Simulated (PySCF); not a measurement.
# S2F2 (Thio-thionyl fluoride) at 6 levels

We compute a comparison of 6 runs (HF/3-21G, B3LYP/6-31G*, B2PLYP/def2-SVPD, PBE/def2-SVPD, r2SCAN/def2-SVPD, SCS-MP2/def2-SVPD) of S2F2 (Thio-thionyl fluoride). The job is set up through a Python script.

Program for the calculation: PySCF 2.14.0.

3 further runs of the same task are left out: 3 set aside as unsound or not needed.

## 1. The system as given

S2F2: 4 atoms, total charge 0, spin state singlet. SMILES: `FS(F)=S`. The shape is that of a PBE0-D4/def2-TZVP optimisation.

Bond lengths: F1–S2 1.606 Å, S2–F3 1.606 Å, S2–S4 1.859 Å. Angles: F1–S2–F3 92.0°, F1–S2–S4 107.9°, F3–S2–S4 107.9°.

## 2. The energy at HF/3-21G (run 1)

input.py reads:

```python
from pyscf import gto, scf

system = gto.M(
    atom='F 0.734930 0.336790 1.199050; S -0.480890 -0.090070 0.240730; F 0.313460 -1.382440 -0.286190; S -0.567510 1.135710 -1.153590',
    spin=0,
    basis='3-21g',
    max_memory=1860,
    verbose=3,
)

hf = scf.RHF(system)
hf.conv_tol = 1e-10
hf.kernel()
if not hf.converged:
    hf = hf.newton().run(hf.mo_coeff, hf.mo_occ)

e_tot = hf.e_tot
print('E = %.10f Eh' % e_tot)
```

The run is started by

```console
$ OMP_NUM_THREADS=1 python input.py
```

The program printed:

```text
converged SCF energy = -988.756274266363
E = -988.7562742664 Eh
```

It took 0.72 s on 1 thread of Arm Neoverse V1, shared host; peak memory 0.1 GiB.

## 3. The energy at B3LYP/6-31G(d) (spherical functions) (run 2)

input.py reads:

```python
# Thio-thionyl fluoride
from pyscf import gto, dft

mol = gto.M(
    atom='''
F    0.734930   0.336790   1.199050
S   -0.480890  -0.090070   0.240730
F    0.313460  -1.382440  -0.286190
S   -0.567510   1.135710  -1.153590
''',
    verbose=3,
    basis='6-31g*',
    max_memory=1860,
)

calc0 = dft.RKS(mol)
calc0.xc = 'b3lyp'
calc0.conv_tol = 1e-10
calc0.grids.level = 5
calc0.kernel()
if not calc0.converged:
    calc0 = calc0.newton().run(calc0.mo_coeff, calc0.mo_occ)

etot = calc0.e_tot
print('E(%s) = %.9f' % ('B3LYP', etot))
```

The run is started by

```console
$ OMP_NUM_THREADS=1 python input.py
```

The program printed:

```text
converged SCF energy = -995.991944913316
E(B3LYP) = -995.991944913
```

Run time: 9.6 s. Hardware: 1 thread of Arm Neoverse V1, shared host; peak memory 0.34 GiB.

Runs 3 to 5 aren't shown in full; the table further down has their settings and results.

## 4. A single-point energy at SCS-MP2/def2-SVPD (run 6)

job.py reads:

```python
# Thio-thionyl fluoride
from pyscf import gto, scf, mp

mol = gto.Mole()
mol.atom = [
    ('F', (0.734930, 0.336790, 1.199050)),
    ('S', (-0.480890, -0.090070, 0.240730)),
    ('F', (0.313460, -1.382440, -0.286190)),
    ('S', (-0.567510, 1.135710, -1.153590)),
]
mol.basis = 'def2-svpd'
mol.max_memory = 1860
mol.spin = 0
mol.verbose = 4
mol.charge = 0
mol.build()

mf = scf.RHF(mol)
mf.conv_tol = 1e-10
mf.kernel()
if not mf.converged:
    mf = mf.newton().run(mf.mo_coeff, mf.mo_occ)

pt = mp.MP2(mf, frozen=12).run()
e_tot = mf.e_tot + 1.2 * pt.e_corr_os + pt.e_corr_ss / 3
print('Final energy', e_tot)
```

The run is started by

```console
$ OMP_NUM_THREADS=1 python job.py
```

The program printed:

```text
PySCF version 2.14.0

[... 62 lines left out ...]
converged SCF energy = -993.458775112143
[... 1 line left out ...]
******** <class 'pyscf.mp.mp2.RMP2'> ********
nocc = 13, nmo = 88
frozen orbitals 12
E(RMP2) = -994.144793418169  E_corr = -0.686018306025486
E(SCS-RMP2) = -994.116627372667  E_corr = -0.657852260523267
E_corr(same-spin) = -0.190811200046903
E_corr(oppo-spin) = -0.495207105978582
Final energy -994.1166273726667
```

It took 2.7 s on 1 thread of Arm Neoverse V1, shared host; peak memory 0.26 GiB.

## 5. Overview of the runs

```csv
run,level,integration grid,frozen core orbitals,energy (Eh),dipole moment (D) of the reference,HOMO energy (eV),LUMO energy (eV),wall time
1,HF/3-21G,–,–,-988.756274,2.38,-10.87,1.54,0.72 s
2,B3LYP/6-31G* (spherical functions),5,–,-995.991945,1.22,-7.69,-2.16,9.6 s
3,B2PLYP/def2-SVPD,5,12,-995.223175,1.16,-9.25,-1.06,17 s
4,PBE/def2-SVPD,5,–,-995.131055,0.90,-7.11,-3.23,17 s
5,r2SCAN/def2-SVPD,5,–,-995.507674,0.91,-7.36,-3.13,32 s
6,SCS-MP2/def2-SVPD,–,12,-994.116627,1.30,-10.96,1.14,2.7 s
```

## 6. Outcome

```
                                           quantity          value
                                run 6: total energy  -994.11663 Eh
        run 6: dipole moment (Hartree–Fock density)         1.30 D
         run 6: HOMO energy (Hartree–Fock orbitals)      -10.96 eV
         run 6: LUMO energy (Hartree–Fock orbitals)        1.14 eV
       run 6: HOMO–LUMO gap (Hartree–Fock orbitals)       12.09 eV
run 6: correlation energy (12 core orbitals frozen)     -657.9 mEh
```

In words: Over runs 1, 2, 3, 4, 5 the dipole moment (its size) runs from 0.90 D (PBE/def2-SVPD) to 2.38 D (HF/3-21G). The two ends differ in method and basis. Over runs 1, 2, 3, 4, 5 the HOMO–LUMO gap runs from 3.87 eV (PBE/def2-SVPD) to 12.40 eV (HF/3-21G). Totals of different functionals can't be ranked against each other. All runs together took 78 s, the longest 32 s.
